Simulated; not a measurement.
Program: an electronic-structure code.

The input (input.yaml):

```yaml
crystal:
  periodic: [false, false, false]
  atoms:
    - { symbol: "N", position_ang: [-0.577092, 0.920917, -1.311027] }
    - { symbol: C, position_ang: [0.067412, 0.271002, -0.302027] }
    - { symbol: C, position_ang: [-0.878058, -0.681582, 0.4329] }
    - { symbol: "N", position_ang: [-0.198497, -1.266077, 1.392795] }
    - { symbol: "N", position_ang: [1.300214, 0.369817, 0.068218] }
    - { symbol: H, position_ang: [-1.551253, 0.701636, -1.442333] }
    - { symbol: H, position_ang: [-0.127155, 1.591928, -1.910402] }
    - { symbol: H, position_ang: [-0.64099, -1.937453, 2.001329] }
    - { symbol: H, position_ang: [0.796711, -1.040687, 1.52892] }
    - { symbol: H, position_ang: [1.891908, 1.019401, -0.455474] }
basis:
  gaussian: { orbitals: "6-31G" }
hamiltonian:
  xc: cam_b3lyp
md:
  timestep: 1.0
  n_steps: 25
  ensemble: nvt_langevin
  initial_velocities: maxwell_boltzmann
  seed: 867204
  friction: 0.005
scf:
  lower_state_search: "off"
```

Launched with:

```bash
$ dft run input.yaml --threads 1 --pin off --max-ram 2048MiB --backend cpu --events-out ev --progress --plain --runs-dir out
```

Question: What happens when this is run?

Answer: The input was rejected before any iteration.

```
Error: invalid value for `md.temperature`: is required — the nvt_* ensembles, npt_langevin and the maxwell_boltzmann velocity draw need a target temperature in K
```

The CAM-B3LYP/6-31G dynamics run behind this (10 atoms in its input) lasted 0.03 s of wall time on one thread of Arm Neoverse V2. The host was shared, so the time is rough. The program was a development build.
